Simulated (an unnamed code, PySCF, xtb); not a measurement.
Complex: H2O (SMILES O) (first 3 atoms) with ClF (SMILES FCl); geometry from B3LYP-D3(BJ)/def2-TZVP, rigid monomers moved along the line of their centres of mass till O1···Cl5 is 2.20 Å.
(charge 0, multiplicity 1):
```xyz
5

O     -0.3291     0.4642     0.0271
H     -0.7149    -0.3333    -0.3545
H      0.5468     0.5502    -0.3677
F      0.3490    -0.4496     3.7302
Cl     0.0457    -0.0398     2.1399
```

Interaction energies are E(AB) − E(A) − E(B) at the monomers' geometry in the complex; basis-set methods are counterpoise corrected. Rows marked so take none.

Rows in 6-311+G** carry no dispersion term and start afresh at each structure.

Run with the unnamed code (Gaussian basis) for Hartree–Fock, density functionals and correlated methods; PySCF for 6-311+G** rows; xtb for the GFN methods. Values without a source in brackets are computed.

Q: One of these levels gives -6.20 kcal/mol for the interaction energy. Name it.
(A) HF/aug-cc-pV(Q+d)Z
(B) GFN-FF
(C) B3LYP/6-311+G** (no counterpoise)
(D) GFN1-xTB

A: D, GFN1-xTB. The others give 5.06 (GFN-FF), 1.79 (HF/aug-cc-pV(Q+d)Z), -4.09 (B3LYP/6-311+G** (no counterpoise))

The unnamed code is an electronic-structure program.
